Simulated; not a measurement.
One elementary step

Start structure (C2H4ClF, closed shell), relaxed at PBE0-D4/def2-TZVP:

| atom | x (Å) | y (Å) | z (Å) |
| --- | --- | --- | --- |
| F1 | -1.2711 | -1.1482 | -0.2865 |
| C2 | -0.4629 | -0.0754 | -0.5178 |
| H3 | -0.0818 | -0.1585 | -1.5365 |
| Cl4 | -1.4643 | 1.3997 | -0.4931 |
| C5 | 0.6191 | -0.0125 | 0.5179 |
| H6 | 1.2027 | -0.9350 | 0.4816 |
| H7 | 1.2777 | 0.8338 | 0.3240 |
| H8 | 0.1806 | 0.0961 | 1.5103 |

The step: C₂H₄ClF (CC(F)Cl) → C₂H₃Cl (C=CCl) + HF; bonds formed: F1–H8; bonds broken: F1–C2, C5–H8. Basis: def2-TZVPP and def2-QZVPP; cores frozen in the correlated methods. Extrapolation: Hartree–Fock as exp(−7.88 √X), correlation as X^−2.97. Energies below are by CCSD(T) at an estimated basis limit (MP2 extrapolated from triple and quadruple zeta, plus CCSD(T) − MP2 in triple zeta).

Q: What are the electronic barrier and the energy of the step, from the start structure to the end structure? (To be estimated.)

A: Computed: Barrier 2.898 eV; step energy 0.617 eV (uphill); reverse barrier, their difference, 2.282 eV. Barrier and step energy count from the start structure, the reverse barrier from the end structure.

The saddle point: One imaginary mode of 1751i cm⁻¹.
| pair | start (Å) | saddle (Å) | end (Å) |
| --- | --- | --- | --- |
| F1–H8 | 2.62 | 1.30 | 0.93 |
| F1–C2 | 1.36 | 1.95 | 3.18 |
| C5–H8 | 1.09 | 1.30 | 2.18 |

Zero-point energy (harmonic, PBE0-D4): ZPE is 1.606 eV at the start and 1.405 eV at the saddle, so the barrier goes from 2.898 to 2.697 eV.

First-order rate constant out of the start structure at 498 K by transition-state theory, with harmonic vibrational free energies alone and no tunnelling: ΔA‡ = 2.695 eV, so k = (kB T/h) exp(−ΔA‡/kB T) ≈ 10^-14 s⁻¹ (an order of magnitude at best: rotation, the number of equivalent paths and anharmonicity are left out).

The T1 diagnostic stays at or below 0.020.

For scale, one of the runs: CCSD(T)/def2-TZVPP, 191 basis functions, launched by `dft run in.yaml --threads 2 --pin off --events-out ev --progress --plain --max-ram 4352MiB`. Time: 80 s of wall clock on 2 CPU threads of an Arm Neoverse V1; the host was shared. Peak host memory: 2.2 GiB.
